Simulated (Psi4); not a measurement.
## Worked example: ideal-gas entropy of PO2 (phosphorus dioxide)

A doublet with charge 0, relaxed at UHF/6-311G** (density fitting) (Psi4 1.11):

```xyz
3

O     0.2746    1.2755    0.2919
P    -0.3409    0.0650   -0.1790
O     0.0074   -1.3292   -0.1439
```

Harmonic wavenumbers in cm⁻¹: 451, 1214, 1472.

Masses in u: O 15.999, P 30.974. Take T = 298.15 K, p = 1 bar, R = 8.3145 J/(mol K), kT/hc = 207.22 cm⁻¹, rigid rotor and harmonic oscillator.

Problem. Compute the standard molar entropy.

Solution. 
1. Translation (Sackur–Tetrode): S = R[3/2 ln M + 5/2 ln T − 1.1517] with M = 62.972 gives 160.5 J/(mol K).
2. Rotation: principal moments 4.795, 56.363, 61.158 u Å² give A, B, C = 3.5155, 0.2991, 0.2756 cm⁻¹; the symmetry number is σ = 2; q = (√π/σ)√((kT/hc)³/ABC) = 4911; S = R(ln q + 3/2) = 83.1.
3. Vibration: with u = ν̃/207.22, each mode gives R[u/(eᵘ − 1) − ln(1 − e⁻ᵘ)]; the sum is 3.5, most from 451 cm⁻¹ (3.3), 1214 cm⁻¹ (0.2), 1472 cm⁻¹ (0.1).
4. Spin: R ln 2 = 5.8.
5. Sum: 160.5 + 83.1 + 3.5 + 5.8 = 252.9 J/(mol K).

No measured value is set beside it here. Unscaled Hartree–Fock wavenumbers run high.

The Psi4 run behind this (3 atoms in its input) took 18 s of wall time on one thread of Intel Xeon Platinum 8259CL (Skylake/Cascade Lake). Command: `psi4 -i input.inp -o input.out -n 1`. The host was shared with other jobs, which can slow a run.
